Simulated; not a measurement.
Input file:

```yaml
crystal:
  periodic: [false, false, false]
  atoms:
    - {symbol: Al, position_ang: [0.084376, 0.005225, 1.725698]}
    - {symbol: O, position_ang: [-0.080498, 0.013599, 0.041591]}
    - {symbol: Ga, position_ang: [-0.003878, -0.018825, -1.767289]}
basis:
  gaussian: {orbitals: cc-pVDZ}
magnetization: {spin_polarized: false, initial_magnetization: 2}
hamiltonian: {pseudopotentials: {relativity: none}}
correlation: {method: sc_nevpt2, electrons: outside_noble_gas, active_space: {window: {electrons: 4, orbitals: 6}, states: [{multiplicity: 3, weights: [1, 1, 1]}]}}
```

```sh
$ dft run in.yaml --threads 1 --pin off --events-out ev --progress --plain --max-ram 2393MiB
```

Log:

```
1110 factors; integrals over basis functions are off by at most 2.2e-7 eV
mean field evaluation 1: about -60947.5433 eV, gradient 4.1e1 eV
mean field evaluation 2: about -60947.5546 eV, gradient 4.1e1 eV
mean field evaluation 4: about -60951.7234 eV, gradient 5.5e0 eV
mean field evaluation 8: about -60953.5540 eV, gradient 1.6e0 eV
mean field evaluation 16: about -60953.6564 eV, gradient 1.9e-6 eV
mean field evaluation 32: about -60950.4674 eV, gradient 1.8e0 eV
mean field evaluation 64: about -60953.6535 eV, gradient 2.9e-1 eV
mean field evaluation 96: about -60953.6572 eV, gradient 9.5e-3 eV
mean field evaluation 128: about -60953.6542 eV, gradient 1.3e-6 eV
mean field evaluation 160: about -60953.6542 eV, gradient 4.7e-3 eV
mean field evaluation 192: about -60953.1644 eV, gradient 1.7e-6 eV
mean field -60953.65641879 eV, -2240.0055575184 hartree, gradient 3.4e-6 eV, S^2 2.000000; 14 other end points of the search recorded, 0 dependent functions left out
reference -60953.65641879 eV, -2240.0055575184 hartree; 27, 25 occupied and 32, 34 virtual orbitals, 1110 factors
state -60954.20448366 eV, -2240.0256985309 hartree
state -60954.20203586 eV, -2240.0256085758 hartree
state -60953.63599610 eV, -2240.0048069981 hartree
state -60954.20448366 eV, -2240.0256985309 hartree; corrected -60960.66404071 eV, -2240.2630828739 hartree
state -60954.20203586 eV, -2240.0256085758 hartree; corrected -60960.65962259 eV, -2240.2629205108 hartree
state -60953.63599610 eV, -2240.0048069981 hartree; corrected -60960.20212351 eV, -2240.2461077301 hartree
state -60953.51519737 eV, -2240.0003677267 hartree
state -60953.29481325 eV, -2239.9922687598 hartree
state -60950.70239874 eV, -2239.8969992837 hartree
state -60953.51519737 eV, -2240.0003677267 hartree; corrected -60960.33174904 eV, -2240.2508713803 hartree
state -60953.29481325 eV, -2239.9922687598 hartree; corrected -60960.27344655 eV, -2240.2487288033 hartree
state -60950.70239874 eV, -2239.8969992837 hartree; corrected -60957.05324373 eV, -2240.1303885323 hartree
state -60954.20448366 eV, -2240.0256985309 hartree; corrected -60960.66404071 eV, -2240.2630828739 hartree
state -60954.20203586 eV, -2240.0256085758 hartree; corrected -60960.65962259 eV, -2240.2629205108 hartree
state -60953.63599610 eV, -2240.0048069981 hartree; corrected -60960.20212351 eV, -2240.2461077301 hartree
Total energy: -60960.50859560 eV, -2240.2573703716 hartree
```

Natural occupations, averaged over the states: 1.6294 1.2738 0.3939 0.3516 0.3212 0.0301.

The total printed last is the weighted mean of the 3 states, 0.155 eV above the lowest of them, and is no single state's energy.

Ran on 1 thread of Arm Neoverse V2, shared host: 40 s wall, 0.21 GiB peak host memory.
